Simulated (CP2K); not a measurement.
**SiH3F (SMILES F[SiH3]) at BLYP-D3(BJ)/DZVP-MOLOPT-SR-GTH (core potential)**

Aim: the energy change on altering one bond length of SiH3F at BLYP-D3(BJ)/DZVP-MOLOPT-SR-GTH (core potential), from 2 runs. 

The results are computed with CP2K 2026.2.

2 further runs of the same task are left out: 2 set aside as unsound or not needed.

## (1) The system as given

SiH3F: 5 atoms, total charge 0, spin state singlet. SMILES: `F[SiH3]`. Geometry: relaxed at PBE0-D4/def2-TZVP.

Bond lengths: F1–Si2 1.600 Å, Si2–H3 1.482 Å, Si2–H4 1.482 Å, Si2–H5 1.482 Å. Angles: F1–Si2–H3 108.3°, F1–Si2–H4 108.3°, F1–Si2–H5 108.3°, H3–Si2–H4 110.6°, H3–Si2–H5 110.6°, H4–Si2–H5 110.6°.

## (2) A single-point energy at BLYP-D3(BJ)/DZVP-MOLOPT-SR-GTH (core potential)

Contents of gas.inp:

```
&FORCE_EVAL
   METHOD QUICKSTEP
   &DFT
      BASIS_SET_FILE_NAME BASIS_MOLOPT
      POTENTIAL_FILE_NAME GTH_POTENTIALS
      &QS
         METHOD GPW
         EPS_DEFAULT 1.0E-10
      &END
      &MGRID
         CUTOFF 400
         REL_CUTOFF 50
         NGRIDS 4
      &END
      &POISSON
         PERIODIC NONE
         POISSON_SOLVER MULTIPOLE
      &END
      &SCF
         SCF_GUESS ATOMIC
         EPS_SCF 1.0E-06
         MAX_SCF 80
         ADDED_MOS 5
         &DIAGONALIZATION
            ALGORITHM STANDARD
         &END
         &MIXING
            METHOD DIRECT_P_MIXING
            ALPHA 0.4
         &END
      &END
      &XC
         &XC_FUNCTIONAL BLYP
         &END
         &VDW_POTENTIAL
            POTENTIAL_TYPE PAIR_POTENTIAL
            &PAIR_POTENTIAL
               TYPE DFTD3(BJ)
               PARAMETER_FILE_NAME dftd3.dat
               REFERENCE_FUNCTIONAL BLYP
               R_CUTOFF 15
            &END
         &END
      &END
      &PRINT
         &MOMENTS
            PERIODIC F
            REFERENCE COM
            MAX_MOMENT 1
         &END
         &MO ON
            ENERGIES T
            OCCUPATION_NUMBERS T
            NDIGITS 6
            &EACH
               QS_SCF 0
            &END
            ADD_LAST NUMERIC
         &END
         &HIRSHFELD OFF
         &END
      &END
   &END
   &SUBSYS
      &CELL
         ABC 9.2 9.4 9.3
         PERIODIC NONE
      &END
      &COORD
         F     -1.274600     0.162800     0.858000
         Si     0.043300    -0.019300    -0.030700
         H     -0.367800    -0.192600    -1.443700
         H      0.768600    -1.217900     0.451600
         H      0.880500     1.193400     0.123400
      &END
      &TOPOLOGY
         &CENTER_COORDINATES
         &END
      &END
      &KIND F
         BASIS_SET DZVP-MOLOPT-SR-GTH-q7
         POTENTIAL GTH-BLYP-q7
      &END
      &KIND Si
         BASIS_SET DZVP-MOLOPT-SR-GTH-q4
         POTENTIAL GTH-BLYP-q4
      &END
      &KIND H
         BASIS_SET DZVP-MOLOPT-SR-GTH-q1
         POTENTIAL GTH-BLYP-q1
      &END
   &END
&END

&GLOBAL
   PROJECT_NAME gas
   RUN_TYPE ENERGY
   PRINT_LEVEL MEDIUM
&END
```

On the command line:

```sh
OMP_NUM_THREADS=1 cp2k.psmp -i gas.inp -o gas.out
```

Standard output, cut to the lines that bear on the results:

```text
CP2K| version string:                                       CP2K version 2026.2
[...]
 GLOBAL| Method name                                                        CP2K
[...]
 GLOBAL| Run type                                                         ENERGY
[...]
 DFT| Spin restricted Kohn-Sham (RKS) calculation                            RKS
 DFT| Multiplicity                                                             1
[...]
 DFT| Charge                                                                   0
[...]
 FUNCTIONAL| BECKE88:
 FUNCTIONAL| LYP:
[...]
 QS| Method:                                                                 GPW
[...]
 QS| Density cutoff [a.u.]:                                                200.0
[...]
 QS| Relative density cutoff [a.u.]:                                        25.0
[...]
                             - Atoms:                                          5
[...]
                             - Spherical basis functions:                     41
[...]
 Number of electrons:                                                         14
[...]
     1 P_Mix/Diag. 0.40E+00    0.6     1.19993907       -29.4862122952 -2.95E+01
[...]
    12 DIIS/Diag.  0.78E-06    0.6     0.00000025       -29.9631989023 -4.69E-12
  *** SCF run converged in    12 steps ***
[...]
  Overlap energy of the core charge distribution:               0.00000003552054
  Self energy of the core charge distribution:                -79.12949916870426
  Core Hamiltonian energy:                                     21.97427297807748
  Hartree energy:                                              34.13718870152950
  Exchange-correlation energy:                                 -6.94102553153966
  Dispersion energy:                                           -0.00413591719749
  Total energy:                                               -29.96319890231388
[...]
                     Mulliken Population Analysis
 #  Atom  Element  Kind  Atomic population                           Net charge
       1     F        1          7.351395                             -0.351395
       2     Si       2          3.751613                              0.248387
       3     H        3          0.965454                              0.034546
       4     H        3          0.965829                              0.034171
       5     H        3          0.965709                              0.034291
 # Total charge                             14.000000                 -0.000000
[...]
  Dipole moment [Debye]
    X=  0.1111261E+01 Y= -0.1504455E+00 Z= -0.7519359E+00  Total=      1.3501639
 ENERGY| Total FORCE_EVAL ( QS ) energy [hartree]            -29.963198902313877
[...]
```

Wall time 8.7 s (1 thread of Arm Neoverse V2, shared host); peak memory 0.75 GiB.

## (3) The distorted shape at the same level

Contents of molecule.xyz:

```xyz
5

F     -0.781271     0.370764     2.553632
Si     0.536629     0.188664     1.664932
H     -0.367800    -0.192600    -1.443700
H      1.261929    -1.009936     2.147232
H      1.373829     1.401364     1.819032
```

Contents of gas.inp:

```
&GLOBAL
   PROJECT gas
   RUN_TYPE ENERGY
   PRINT_LEVEL MEDIUM
&END

&FORCE_EVAL
   METHOD Quickstep
   &DFT
      BASIS_SET_FILE_NAME BASIS_MOLOPT
      POTENTIAL_FILE_NAME GTH_POTENTIALS
      ! Quickstep
      &QS
         METHOD GPW
         EPS_DEFAULT 1.0E-10
      &END
      &MGRID
         CUTOFF 400
         REL_CUTOFF 50
         NGRIDS 4
      &END
      &POISSON
         PERIODIC NONE
         POISSON_SOLVER MULTIPOLE
      &END
      ! SCF settings
      &SCF
         SCF_GUESS ATOMIC
         EPS_SCF 1.0E-06
         MAX_SCF 40
         &OT
            MINIMIZER CG
            PRECONDITIONER FULL_SINGLE_INVERSE
         &END
         &OUTER_SCF
            EPS_SCF 1.0E-06
            MAX_SCF 5
         &END
      &END
      &XC
         &XC_FUNCTIONAL BLYP
         &END
         &VDW_POTENTIAL
            POTENTIAL_TYPE PAIR_POTENTIAL
            &PAIR_POTENTIAL
               TYPE DFTD3(BJ)
               PARAMETER_FILE_NAME dftd3.dat
               REFERENCE_FUNCTIONAL BLYP
               R_CUTOFF 15
            &END
         &END
      &END
      &PRINT
         &MOMENTS
            PERIODIC F
            REFERENCE COM
            MAX_MOMENT 1
         &END
         &MO_CUBES
            NLUMO 5
            NHOMO -1
            WRITE_CUBE F
         &END
         &HIRSHFELD OFF
         &END
      &END
   &END
   ! atoms, cell and kinds
   &SUBSYS
      ! vacuum box
      &CELL
         ABC 9.2 9.4 11
         PERIODIC NONE
      &END
      &TOPOLOGY
         COORD_FILE_NAME molecule.xyz
         COORD_FILE_FORMAT XYZ
         &CENTER_COORDINATES
         &END
      &END
      &KIND F
         BASIS_SET DZVP-MOLOPT-SR-GTH-q7
         POTENTIAL GTH-BLYP-q7
      &END
      &KIND Si
         BASIS_SET DZVP-MOLOPT-SR-GTH-q4
         POTENTIAL GTH-BLYP-q4
      &END
      &KIND H
         BASIS_SET DZVP-MOLOPT-SR-GTH-q1
         POTENTIAL GTH-BLYP-q1
      &END
   &END
&END
```

On the command line:

```sh
OMP_NUM_THREADS=1 cp2k.psmp -i gas.inp -o gas.out
```

Standard output, cut to the lines that bear on the results:

```text
CP2K| version string:                                       CP2K version 2026.2
[...]
 GLOBAL| Method name                                                        CP2K
[...]
 GLOBAL| Run type                                                         ENERGY
[...]
 GENERATE| WARNING:: No connections detected for Hydrogen - Atom Nr:         3 !
 GENERATE|  Preliminary Number of Bonds generated:                             0
 GENERATE|  Achieved consistency in connectivity generation.
[...]
 DFT| Spin restricted Kohn-Sham (RKS) calculation                            RKS
 DFT| Multiplicity                                                             1
[...]
 DFT| Charge                                                                   0
[...]
 FUNCTIONAL| BECKE88:
 FUNCTIONAL| LYP:
[...]
 QS| Method:                                                                 GPW
[...]
 QS| Density cutoff [a.u.]:                                                200.0
[...]
 QS| Relative density cutoff [a.u.]:                                        25.0
[...]
                             - Atoms:                                          5
[...]
                             - Spherical basis functions:                     41
[...]
 Number of electrons:                                                         14
[...]
     1 OT CG       0.80E-01    0.7     0.28918793       -28.7856375851 -2.88E+01
[...]
    29 OT CG       0.15E+00    0.8     0.00000089       -29.7713638713 -3.02E-11
  *** SCF run converged in    29 steps ***
[...]
  Overlap energy of the core charge distribution:               0.00000002567203
  Self energy of the core charge distribution:                -79.12949916870426
  Core Hamiltonian energy:                                     21.92029853684056
  Hartree energy:                                              34.26628650824227
  Exchange-correlation energy:                                 -6.82416233978065
  Dispersion energy:                                           -0.00428743356869
  Total energy:                                               -29.77136387129873
[...]
  Dipole moment [Debye]
    X=  0.8621651E+00 Y= -0.1965237E+00 Z= -0.1193890E+01  Total=      1.4857067
[...]
 HOMO - LUMO gap [eV] :    1.613117
 ENERGY| Total FORCE_EVAL ( QS ) energy [hartree]            -29.771363871298732
[...]
```

Wall time 37 s (1 thread of Arm Neoverse V2, shared host); peak memory 0.82 GiB.

## (4) Results

At BLYP-D3(BJ)/DZVP-MOLOPT-SR-GTH (core potential):

| quantity | value |
| --- | --- |
| first shape: total energy | -29.96320 Eh |
| first shape: dipole moment | 1.35 D |
| first shape: HOMO energy | -8.22 eV |
| first shape: LUMO energy | -0.69 eV |
| first shape: HOMO–LUMO gap | 7.53 eV |
| first shape: dispersion energy | -10.86 kJ/mol |
| distorted shape: total energy | -29.77136 Eh |
| distorted shape: dipole moment | 1.49 D |
| distorted shape: HOMO energy | -5.03 eV |
| distorted shape: LUMO energy | -3.42 eV |
| distorted shape: HOMO–LUMO gap | 1.61 eV |
| distorted shape: dispersion energy | -11.26 kJ/mol |
| energy change with the Si2–H3 bond stretched from 1.482 to 3.260 Å | 5.220 eV |

**Reading.** One bond (distorted shape) is far stretched, which a spin-restricted single reference describes badly; a broken-symmetry solution may lie lower. With the Si2–H3 bond stretched from 1.482 to 3.260 Å the energy rises by 5.22 eV (120 kcal/mol). The first shape isn't relaxed at this level, so the change isn't measured from a minimum. A restricted reference can't describe the breaking bond well at this length.
